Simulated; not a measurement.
in.yaml

```yaml
crystal:
  periodic: [false, false, false]
  atoms:
    - {symbol: Si, position_ang: [0.000000, -0.089015, 0.556798]}
    - {symbol: C, position_ang: [0.000000, 0.088130, -1.138555]}
    - {symbol: H, position_ang: [0.000000, 1.098328, 1.467598]}
    - {symbol: H, position_ang: [0.000000, 1.078590, -1.586971]}
    - {symbol: H, position_ang: [0.000000, -0.746740, -1.828263]}
basis:
  gaussian: {orbitals: def2-TZVP, point_charges: [{charge: -0.50, position_ang: [4.717, 0.567, -0.410]}]}
total_charge: 1
magnetization: {spin_polarized: false}
correlation: {method: ccsd_t, electrons: outside_noble_gas, diis_vectors: 1}
```

```sh
$ dft run in.yaml --threads 1 --pin off --events-out ev --progress --plain --max-ram 2393MiB
```

Log:

```
564 factors; integrals over basis functions are off by at most 1.7e-3 eV
mean field evaluation 1: about -8921.3681 eV, gradient 5.5e1 eV
mean field evaluation 2: about -8921.3768 eV, gradient 5.5e1 eV
mean field evaluation 4: about -8929.9354 eV, gradient 4.9e0 eV
mean field evaluation 8: about -8930.1180 eV, gradient 4.3e-1 eV
mean field evaluation 16: about -8930.1367 eV, gradient 3.3e-1 eV
mean field evaluation 32: about -8930.0983 eV, gradient 8.5e-1 eV
mean field evaluation 64: about -8930.0277 eV, gradient 1.1e0 eV
mean field evaluation 96: about -8928.4256 eV, gradient 4.0e-1 eV
mean field evaluation 128: about -8928.4084 eV, gradient 3.6e-1 eV
mean field -8930.14128033 eV, -328.1766389850 hartree, gradient 3.7e-6 eV, S^2 0.000000; 6 other end points of the search recorded, 0 dependent functions left out; unrestricted orbitals would lower it
mean field evaluation 160: about -8930.1413 eV, gradient 6.7e-3 eV
...
cycle 117  -7.79212429 eV  change   -7.8e-7 eV  update   9.2e-6
cycle 118  -7.79212421 eV  change    7.3e-8 eV  update   9.0e-6
cycle 119  -7.79212639 eV  change   -2.2e-6 eV  update   8.7e-6
cycle 120  -7.79212626 eV  change    1.3e-7 eV  update   8.1e-6
cycle 121  -7.79212783 eV  change   -1.6e-6 eV  update   7.2e-6
cycle 122  -7.79212742 eV  change    4.1e-7 eV  update   6.9e-6
cycle 123  -7.79212802 eV  change   -5.9e-7 eV  update   6.7e-6
cycle 124  -7.79212797 eV  change    5.1e-8 eV  update   6.6e-6
cycle 125  -7.79212950 eV  change   -1.5e-6 eV  update   6.4e-6
cycle 126  -7.79212978 eV  change   -2.9e-7 eV  update   5.9e-6
perturbative correction -0.44208912 eV, -0.0162464754 hartree
Total energy: -8938.37549923 eV, -328.4792409483 hartree
```

Ran on 1 thread of Arm Neoverse V1, shared host: 16 s wall, 0.21 GiB peak host memory.
